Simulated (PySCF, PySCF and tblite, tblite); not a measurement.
**C5H8O: conformers and averaged spectra**

Which conformers does C5H8O (`C/C=C/C(C)=O`) populate, and what do their averaged NMR parameters look like?

Programs: PySCF 2.14.0 with density-fitted response routines of our own, and tblite 0.8.0. All values are computed, except where a source is named. Atoms count from 0 throughout.

### 1 The molecule as given

14 atoms, charge 0, multiplicity 1; geometry from: MMFF94s geometry.

Bonds of the start (Å): C0–C1 1.50, C0–H6 1.08, C0–H7 1.09, C0–H8 1.10, C1–C2 1.33, C1–H9 1.09, C2–C3 1.50, C2–H10 1.08, C3–C4 1.51, C3–O5 1.23, C4–H11 1.10, C4–H12 1.10, C4–H13 1.09.

### 2 GFN2-xTB relaxation, conformer 1

Job settings and geometry (Å):

```
{"job": {"xc": "GFN2-xTB", "basis": "xTB", "kind": "relax"}, "charge": 0, "multiplicity": 1}
C      2.548900     0.034700     0.198600
C      1.161200    -0.491600    -0.045500
C      0.050600     0.162000     0.278000
C     -1.297700    -0.428700    -0.001500
C     -2.503300     0.375000     0.406400
O     -1.419300    -1.536100    -0.532500
H      3.093000    -0.630900     0.860300
H      3.087700     0.109600    -0.744900
H      2.529900     1.029300     0.656600
H      1.100200    -1.486300    -0.484300
H      0.061400     1.148700     0.723400
H     -2.933000     0.839200    -0.491000
H     -2.243800     1.155400     1.131400
H     -3.236400    -0.280800     0.864800
```

The run is started by

```
$ OMP_NUM_THREADS=1 python ens_run.py task.json out
```

The driver reads the study from task.json and runs its stages one after another.

Standard output:

```text
step      E/eV     max force
  0    -511.83637    1.577
  1    -511.85760    1.712
  2    -511.87951    0.242
  3    -511.88371    0.169
  4    -511.88812    0.160
  5    -511.88890    0.083
  6    -511.88969    0.089
  7    -511.89028    0.052
  8    -511.89048    0.052
  9    -511.89092    0.069
 10    -511.89130    0.073
 11    -511.89162    0.056
 12    -511.89178    0.028
 13    -511.89178    0.028
 14    -511.89185    0.029
 15    -511.89203    0.050
 16    -511.89208    0.039
 17    -511.89214    0.041
 18    -511.89232    0.028
 19    -511.89240    0.029
 20    -511.89258    0.033
 21    -511.89280    0.043
 22    -511.89315    0.052
 23    -511.89362    0.060
 24    -511.89429    0.083
 25    -511.89520    0.116
 26    -511.89641    0.122
 27    -511.89782    0.111
 28    -511.89983    0.120
 29    -511.90257    0.118
 30    -511.89547    0.514
 31    -511.90495    0.089
 32    -511.90577    0.059
 33    -511.90608    0.185
 34    -511.90713    0.056
 35    -511.90759    0.050
 36    -511.90932    0.088
 37    -511.90996    0.072
 38    -511.91077    0.072
 39    -511.91261    0.075
 40    -511.91429    0.082
 41    -511.91539    0.093
 42    -511.91572    0.148
 43    -511.91706    0.074
 44    -511.91749    0.067
 45    -511.91822    0.066
 46    -511.91868    0.063
 47    -511.91941    0.065
 48    -511.91986    0.053
 49    -511.92027    0.042
 50    -511.92060    0.043
 51    -511.92094    0.041
 52    -511.92115    0.028
 53    -511.92127    0.029
 54    -511.92137    0.025
 55    -511.92147    0.029
 56    -511.92156    0.027
 57    -511.92162    0.015
 58    -511.92166    0.015
 59    -511.92168    0.014
 60    -511.92170    0.012
 61    -511.92172    0.009
 62    -511.92173    0.008
 63    -511.92174    0.008
 64    -511.92176    0.013
 65    -511.92177    0.014
 66    -511.92179    0.011
 67    -511.92180    0.010
 68    -511.92182    0.008
 69    -511.92183    0.011
 70    -511.92184    0.009
 71    -511.92185    0.012
 72    -511.92187    0.012
 73    -511.92188    0.010
 74    -511.92190    0.010
 75    -511.92191    0.009
 76    -511.92193    0.008
 77    -511.92193    0.007
 78    -511.92194    0.006
 79    -511.92195    0.008
 80    -511.92195    0.008
 81    -511.92196    0.007
 82    -511.92197    0.007
 83    -511.92197    0.006
 84    -511.92198    0.006
 85    -511.92198    0.006
 86    -511.92199    0.007
 87    -511.92199    0.008
 88    -511.92200    0.007
 89    -511.92200    0.004
 90    -511.92201    0.004
 91    -511.92201    0.006
 92    -511.92201    0.005
 93    -511.92202    0.006
 94    -511.92202    0.006
 95    -511.92203    0.005
 96    -511.92203    0.004
```

Hardware: 1 thread of Arm Neoverse V1, shared host.

Relaxing gained 0.086 eV and moved the atoms by 0.32 Å on average (rms).

**GFN2-xTB relaxation, conformer 2**

Job settings and geometry (Å):

```
{"job": {"xc": "GFN2-xTB", "basis": "xTB", "kind": "relax"}, "charge": 0, "multiplicity": 1}
C      2.322700     0.461400     0.262900
C      0.831400     0.356800     0.055500
C      0.154700    -0.775800     0.308100
C     -1.325100    -0.917100     0.111500
C     -2.142300     0.239500    -0.362800
O     -1.844800    -2.012900     0.373100
H      2.757400    -0.467000     0.619500
H      2.803700     0.734100    -0.677200
H      2.538000     1.245600     0.995600
H      0.338900     1.251100    -0.287100
H      0.636000    -1.673800     0.659800
H     -1.807400     0.543200    -1.362300
H     -2.076900     1.074400     0.345400
H     -3.186800    -0.059900    -0.445500
```

Standard output:

```text
step      E/eV     max force
  0    -511.78492    2.278
  1    -511.82163    2.152
  2    -511.85347    0.354
  3    -511.85824    0.206
  4    -511.86297    0.171
  5    -511.86430    0.106
  6    -511.86516    0.082
  7    -511.86612    0.081
  8    -511.86652    0.054
  9    -511.86687    0.048
 10    -511.86724    0.061
 11    -511.86766    0.060
 12    -511.86800    0.053
 13    -511.86826    0.053
 14    -511.86848    0.045
 15    -511.86869    0.040
 16    -511.86869    0.040
 17    -511.86877    0.035
 18    -511.86887    0.029
 19    -511.86894    0.027
 20    -511.86900    0.026
 21    -511.86906    0.022
 22    -511.86910    0.020
 23    -511.86914    0.017
 24    -511.86918    0.018
 25    -511.86922    0.024
 26    -511.86929    0.027
 27    -511.86936    0.022
 28    -511.86942    0.022
 29    -511.86948    0.020
 30    -511.86955    0.026
 31    -511.86960    0.024
 32    -511.86963    0.012
 33    -511.86964    0.007
 34    -511.86965    0.006
 35    -511.86965    0.005
 36    -511.86965    0.005
 37    -511.86966    0.003
```

Relaxing gained 0.085 eV and moved the atoms by 0.04 Å on average (rms).

### 3 DFT optimisation, start 1: PBE0-D3(BJ)/def2-SVP

Job settings and geometry (Å):

```
{"job": {"kind": "geom", "xc": "PBE0", "basis": "def2-SVP", "d3": "d3bj", "grid": 1, "maxiter": 40}, "charge": 0, "multiplicity": 1}
C      2.520134     0.078688     0.132356
C      1.158901    -0.496712     0.003167
C      0.019759     0.146742     0.255921
C     -1.288154    -0.511344     0.095512
C     -2.418584     0.425827    -0.257964
O     -1.448506    -1.704001     0.234262
H      3.107894    -0.513772     0.833150
H      3.030572     0.041003    -0.829848
H      2.485904     1.109362     0.477110
H      1.097915    -1.526818    -0.326201
H      0.017229     1.176158     0.586060
H     -2.187020     0.944357    -1.186255
H     -2.532800     1.170566     0.527337
H     -3.345947    -0.128621    -0.371525
```

Standard output:

```text
step      E/eV     max force
  0     -7348.23857   0.5789
  1     -7348.30437   0.4581
  2     -7348.32791   0.6143
  3     -7348.33346   0.2584
  4     -7348.33453   0.3431
  5     -7348.33649   0.3406
  6     -7348.32192   0.9683
  7     -7348.34127   0.4083
  8     -7348.34535   0.0380
  9     -7348.34636   0.1224
 10     -7348.34718   0.2029
 11     -7348.34811   0.0532
 12     -7348.34862   0.0572
 13     -7348.34894   0.0245
```

It took 71 s on 1 thread of Arm Neoverse V1, shared host; peak memory 0.49 GiB.

Gain 0.110 eV; displacement 0.29 Å root mean square.

### 4 DFT optimisation, start 2: PBE0-D3(BJ)/def2-SVP

Job settings and geometry (Å):

```
{"job": {"kind": "geom", "xc": "PBE0", "basis": "def2-SVP", "d3": "d3bj", "grid": 1, "maxiter": 40}, "charge": 0, "multiplicity": 1}
C      2.291630     0.465529     0.259266
C      0.822938     0.340195     0.066948
C      0.130453    -0.772516     0.301013
C     -1.320389    -0.950176     0.127615
C     -2.009066    -0.093924    -0.909915
O     -1.931559    -1.755535     0.796274
H      2.725418    -0.465796     0.613218
H      2.767898     0.746130    -0.680156
H      2.506590     1.255095     0.979297
H      0.328296     1.235125    -0.286516
H      0.639373    -1.660547     0.654494
H     -1.581992    -0.281911    -1.892278
H     -1.882118     0.959089    -0.669368
H     -3.068903    -0.333793    -0.926412
```

Standard output:

```text
step      E/eV     max force
  0     -7348.21184   0.5687
  1     -7348.28311   0.5071
  2     -7348.29809   0.8438
  3     -7348.29115   0.8949
  4     -7348.30562   0.3922
  5     -7348.31037   0.2914
  6     -7348.30935   0.4532
  7     -7348.31528   0.0909
  8     -7348.31816   0.2366
  9     -7348.31923   0.1800
 10     -7348.32039   0.0578
 11     -7348.32103   0.0417
 12     -7348.32166   0.0349
 13     -7348.32191   0.0668
 14     -7348.32190   0.0488
 15     -7348.32196   0.0277
 16     -7348.32198   0.0109
```

It took 85 s on 1 thread of Arm Neoverse V1, shared host; peak memory 0.5 GiB.

The energy fell by 0.110 eV, and the atoms moved 0.27 Å (root mean square).

### 5 Shieldings, conformer 1: WP04/pcSseg-1 in chloroform

Job settings and geometry (Å):

```
{"job": {"xc": "WP04", "basis": "pcSseg-1", "solvent": "chloroform", "kind": "nmr", "pop": true}, "charge": 0, "multiplicity": 1}
C      2.551873     0.053689     0.198883
C      1.182642    -0.502019     0.051781
C      0.042550     0.202577     0.026384
C     -1.270822    -0.478800    -0.125938
C     -2.486605     0.414455    -0.128233
O     -1.362238    -1.682082    -0.241165
H      3.062176    -0.393756     1.069032
H      3.169121    -0.200545    -0.680265
H      2.548361     1.146879     0.318633
H      1.077625    -1.589986    -0.049660
H      0.053026     1.293878     0.121896
H     -2.429435     1.128831    -0.965732
H     -2.525610     1.010269     0.798062
H     -3.395368    -0.191952    -0.220595
```

Standard output:

```text
coarse grid: 11480 points
cycle   1  E = -276.6911282788  dE =  5.972e-01  |g| = 1.116e+00  |ddm| = 3.333e+00
cycle   2  E = -275.9542341068  dE =  7.369e-01  |g| = 2.149e+00  |ddm| = 3.734e+00
cycle   3  E = -276.8968401399  dE = -9.426e-01  |g| = 3.780e-01  |ddm| = 3.224e+00
cycle   4  E = -276.9286666629  dE = -3.183e-02  |g| = 8.891e-02  |ddm| = 3.494e-01
cycle   5  E = -276.9305418769  dE = -1.875e-03  |g| = 1.983e-02  |ddm| = 6.775e-02
cycle   6  E = -276.9306253013  dE = -8.342e-05  |g| = 6.047e-03  |ddm| = 2.041e-02
cycle   7  E = -276.9306333450  dE = -8.044e-06  |g| = 1.186e-03  |ddm| = 6.396e-03
final grid: 110224 points
cycle   8  E = -277.0001234945  dE = -4.123e-05  |g| = 1.008e-02  |ddm| = 3.477e-02
cycle   9  E = -277.0000691162  dE =  5.438e-05  |g| = 1.924e-02  |ddm| = 2.093e-02
cycle  10  E = -277.0001446389  dE = -7.552e-05  |g| = 3.196e-03  |ddm| = 1.612e-02
cycle  11  E = -277.0001466236  dE = -1.985e-06  |g| = 3.007e-04  |ddm| = 2.523e-03
cycle  12  E = -277.0001466317  dE = -8.084e-09  |g| = 2.535e-04  |ddm| = 4.265e-04
cycle  13  E = -277.0001466473  dE = -1.565e-08  |g| = 5.100e-05  |ddm| = 2.018e-04
cycle  14  E = -277.0001466479  dE = -6.094e-10  |g| = 9.768e-06  |ddm| = 4.380e-05
converged SCF energy = -277.0001466479

GIAO shielding tensors (ppm)
atom      isotropic    diamagn.    paramagn.     s11        s22        s33       span
  0 C      150.583     248.208     -97.625    135.357    147.159    169.235     33.878
  1 C       17.468     258.198    -240.730   -100.294     -4.087    156.785    257.079
  2 C       39.055     261.756    -222.701    -68.280     65.306    120.139    188.419
  3 C      -29.208     250.355    -279.563   -113.603    -64.022     90.000    203.603
  4 C      139.744     251.743    -111.999    121.305    123.877    174.051     52.746
  5 O     -234.728     406.293    -641.021   -717.146   -341.020    353.981   1071.127
  6 H       29.425      27.347       2.078     26.174     27.324     34.777      8.603
  7 H       29.420      27.413       2.008     26.219     27.239     34.803      8.585
  8 H       29.638      30.434      -0.796     25.978     29.182     33.754      7.776
  9 H       24.521      33.964      -9.442     22.491     22.868     28.206      5.715
 10 H       25.534      36.085     -10.551     21.482     24.618     30.501      9.019
 11 H       29.202      29.616      -0.414     26.529     28.617     32.460      5.930
 12 H       29.203      29.717      -0.514     26.480     28.732     32.396      5.916
 13 H       29.724      27.451       2.273     26.669     28.598     33.905      7.236
```

Run time: 12 s. Hardware: 1 thread of Arm Neoverse V1, shared host; peak memory 0.82 GiB.

Key values: HOMO -8.44 eV, LUMO -3.57 eV; dipole 3.87 D.

### 6 Single-point energy, conformer 1: PBE0/def2-TZVP in chloroform

Changed since step 5:

```diff
@@ -1,2 +1,2 @@
-{"job": {"xc": "WP04", "basis": "pcSseg-1", "solvent": "chloroform", "kind": "nmr", "pop": true}, "charge": 0, "multiplicity": 1}
+{"job": {"xc": "PBE0", "basis": "def2-TZVP", "solvent": "chloroform", "kind": "sp"}, "charge": 0, "multiplicity": 1}
 C      2.551873     0.053689     0.198883
```

Standard output:

```text
coarse grid: 11480 points
cycle   1  E = -270.2261449834  dE =  6.464e-01  |g| = 7.983e-01  |ddm| = 2.759e+00
cycle   2  E = -269.9169634427  dE =  3.092e-01  |g| = 1.506e+00  |ddm| = 5.046e+00
cycle   3  E = -270.3458766863  dE = -4.289e-01  |g| = 1.709e-01  |ddm| = 4.237e+00
cycle   4  E = -270.3524197120  dE = -6.543e-03  |g| = 4.651e-02  |ddm| = 1.412e-01
cycle   5  E = -270.3529126158  dE = -4.929e-04  |g| = 8.412e-03  |ddm| = 4.200e-02
cycle   6  E = -270.3529255847  dE = -1.297e-05  |g| = 3.656e-03  |ddm| = 6.951e-03
cycle   7  E = -270.3529283501  dE = -2.765e-06  |g| = 1.268e-03  |ddm| = 4.170e-03
final grid: 110224 points
cycle   8  E = -270.3409768258  dE = -5.018e-05  |g| = 1.115e-02  |ddm| = 7.859e-02
cycle   9  E = -270.3409272201  dE =  4.961e-05  |g| = 1.958e-02  |ddm| = 2.846e-02
cycle  10  E = -270.3410014967  dE = -7.428e-05  |g| = 2.204e-03  |ddm| = 2.292e-02
cycle  11  E = -270.3410024279  dE = -9.312e-07  |g| = 3.066e-04  |ddm| = 2.789e-03
cycle  12  E = -270.3410024397  dE = -1.179e-08  |g| = 2.252e-04  |ddm| = 3.971e-04
cycle  13  E = -270.3410024522  dE = -1.250e-08  |g| = 2.209e-05  |ddm| = 1.742e-04
cycle  14  E = -270.3410024523  dE = -1.019e-10  |g| = 8.449e-06  |ddm| = 3.335e-05
converged SCF energy = -270.3410024523
```

Wall time 12 s (1 thread of Arm Neoverse V1, shared host); peak memory 0.93 GiB.

This run: HOMO -7.30 eV, LUMO -1.40 eV; dipole 3.78 D.

### 7 Shieldings, conformer 2: WP04/pcSseg-1 in chloroform

Job settings and geometry (Å):

```
{"job": {"xc": "WP04", "basis": "pcSseg-1", "solvent": "chloroform", "kind": "nmr", "pop": false}, "charge": 0, "multiplicity": 1}
C      2.299538     0.470308     0.249318
C      0.861318     0.253998    -0.064739
C      0.131377    -0.793966     0.344470
C     -1.301343    -1.018015     0.044169
C     -2.040221    -0.013179    -0.810410
O     -1.861411    -1.999410     0.486331
H      2.712021    -0.344083     0.861541
H      2.895081     0.548979    -0.675891
H      2.442795     1.421083     0.790005
H      0.380383     1.025831    -0.678365
H      0.578774    -1.582395     0.959751
H     -1.566940     0.089523    -1.799178
H     -2.037544     0.981756    -0.338752
H     -3.075260    -0.353465    -0.934769
```

Standard output:

```text
coarse grid: 11480 points
cycle   1  E = -276.6914835047  dE =  5.947e-01  |g| = 1.113e+00  |ddm| = 3.365e+00
cycle   2  E = -275.9898539935  dE =  7.016e-01  |g| = 2.109e+00  |ddm| = 3.438e+00
cycle   3  E = -276.8962275286  dE = -9.064e-01  |g| = 3.769e-01  |ddm| = 2.951e+00
cycle   4  E = -276.9280982434  dE = -3.187e-02  |g| = 8.912e-02  |ddm| = 3.520e-01
cycle   5  E = -276.9298478889  dE = -1.750e-03  |g| = 2.996e-02  |ddm| = 7.393e-02
cycle   6  E = -276.9300393598  dE = -1.915e-04  |g| = 1.218e-02  |ddm| = 3.222e-02
cycle   7  E = -276.9300757931  dE = -3.643e-05  |g| = 3.472e-03  |ddm| = 1.028e-02
cycle   8  E = -276.9300784938  dE = -2.701e-06  |g| = 5.179e-04  |ddm| = 2.986e-03
final grid: 110224 points
cycle   9  E = -276.9999607884  dE = -5.519e-05  |g| = 9.793e-03  |ddm| = 4.496e-02
cycle  10  E = -276.9999084311  dE =  5.236e-05  |g| = 1.889e-02  |ddm| = 2.002e-02
cycle  11  E = -276.9999803206  dE = -7.189e-05  |g| = 3.259e-03  |ddm| = 1.537e-02
cycle  12  E = -276.9999824119  dE = -2.091e-06  |g| = 2.326e-04  |ddm| = 2.416e-03
cycle  13  E = -276.9999824199  dE = -8.026e-09  |g| = 1.463e-04  |ddm| = 3.578e-04
cycle  14  E = -276.9999824247  dE = -4.853e-09  |g| = 5.336e-05  |ddm| = 1.431e-04
cycle  15  E = -276.9999824254  dE = -6.378e-10  |g| = 1.573e-05  |ddm| = 4.374e-05
converged SCF energy = -276.9999824254

GIAO shielding tensors (ppm)
atom      isotropic    diamagn.    paramagn.     s11        s22        s33       span
  0 C      149.735     247.814     -98.080    135.773    145.197    168.234     32.461
  1 C       16.116     260.290    -244.174   -103.387      3.484    148.253    251.640
  2 C       33.468     258.488    -225.021    -57.769     49.602    108.570    166.339
  3 C      -31.462     251.331    -282.793   -111.764    -70.407     87.785    199.548
  4 C      144.416     252.278    -107.862    128.426    131.099    173.724     45.298
  5 O     -285.185     402.621    -687.806   -813.630   -352.342    310.418   1124.049
  6 H       29.625      29.443       0.182     26.140     28.875     33.859      7.719
  7 H       29.430      27.773       1.656     26.182     27.457     34.651      8.469
  8 H       29.429      28.263       1.166     26.194     27.435     34.659      8.465
  9 H       24.877      35.756     -10.880     22.097     23.517     29.017      6.920
 10 H       25.780      34.004      -8.224     23.341     24.449     29.550      6.210
 11 H       29.067      30.822      -1.755     25.812     29.272     32.118      6.306
 12 H       29.069      31.334      -2.265     25.832     29.208     32.166      6.334
 13 H       29.737      27.356       2.381     26.742     28.574     33.894      7.152
```

Run time: 11 s. Hardware: 1 thread of Arm Neoverse V1, shared host; peak memory 0.85 GiB.

In short: HOMO -8.45 eV, LUMO -3.60 eV; dipole 5.02 D.

### 8 Single-point energy, conformer 2: PBE0/def2-TZVP in chloroform

Changed since step 7:

```diff
@@ -1,2 +1,2 @@
-{"job": {"xc": "WP04", "basis": "pcSseg-1", "solvent": "chloroform", "kind": "nmr", "pop": false}, "charge": 0, "multiplicity": 1}
+{"job": {"xc": "PBE0", "basis": "def2-TZVP", "solvent": "chloroform", "kind": "sp"}, "charge": 0, "multiplicity": 1}
 C      2.299538     0.470308     0.249318
```

Standard output:

```text
coarse grid: 11480 points
cycle   1  E = -270.2271781112  dE =  6.442e-01  |g| = 7.940e-01  |ddm| = 2.746e+00
cycle   2  E = -269.9231171206  dE =  3.041e-01  |g| = 1.493e+00  |ddm| = 4.547e+00
cycle   3  E = -270.3459058630  dE = -4.228e-01  |g| = 1.712e-01  |ddm| = 3.852e+00
cycle   4  E = -270.3525335760  dE = -6.628e-03  |g| = 4.729e-02  |ddm| = 1.420e-01
cycle   5  E = -270.3530442483  dE = -5.107e-04  |g| = 8.701e-03  |ddm| = 4.723e-02
cycle   6  E = -270.3530582491  dE = -1.400e-05  |g| = 4.215e-03  |ddm| = 8.908e-03
cycle   7  E = -270.3530622474  dE = -3.998e-06  |g| = 1.230e-03  |ddm| = 6.061e-03
final grid: 110224 points
cycle   8  E = -270.3415285174  dE = -6.376e-05  |g| = 1.142e-02  |ddm| = 9.533e-02
cycle   9  E = -270.3414744336  dE =  5.408e-05  |g| = 2.047e-02  |ddm| = 2.601e-02
cycle  10  E = -270.3415535630  dE = -7.913e-05  |g| = 2.256e-03  |ddm| = 2.025e-02
cycle  11  E = -270.3415545582  dE = -9.952e-07  |g| = 2.365e-04  |ddm| = 2.593e-03
cycle  12  E = -270.3415545711  dE = -1.285e-08  |g| = 6.667e-05  |ddm| = 3.124e-04
cycle  13  E = -270.3415545720  dE = -8.861e-10  |g| = 2.206e-05  |ddm| = 8.447e-05
converged SCF energy = -270.3415545720
```

Wall time 11 s (1 thread of Arm Neoverse V1, shared host); peak memory 0.92 GiB.

This run: HOMO -7.33 eV, LUMO -1.40 eV; dipole 4.96 D.

(Continued in part 2 of 2.)
